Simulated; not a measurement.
Molecule: CHO, charge 0, multiplicity 2. It need not be the lowest isomer of its formula. 
Geometry from a B3LYP-D3(BJ)/def2-TZVP optimisation:
```xyz
3

C     -0.0184    -0.0146    -0.5854
O      0.1390     0.0411     0.5745
H     -1.0012    -0.2411    -1.0837
```
Charge 0, spin multiplicity 2.

Basis-set convergence of Hartree-Fock and CCSD(T) correlation energies (hartree) with the program. Valence correlation only, unless marked. Open shells are spin-unrestricted. No spin-orbit coupling. Non-relativistic.

| basis | functions | E(HF) | E(corr, CCSD(T)) |
|---|---|---|---|
| aug-cc-pVDZ | 55 | -113.26732 | -0.33183 |
| aug-cc-pVTZ | 115 | -113.29486 | -0.39744 |
| aug-cc-pVQZ | 206 | -113.30233 | -0.41862 |

Extrapolating the two largest sets (X = 3 and 4) as X^-3: E(corr) = (64·(-0.41862) - 27·(-0.39744))/37 = -0.4341 Eh, an estimate of the basis-set limit. The largest set recovers 96.4 % of it, the smallest 76.4 %.
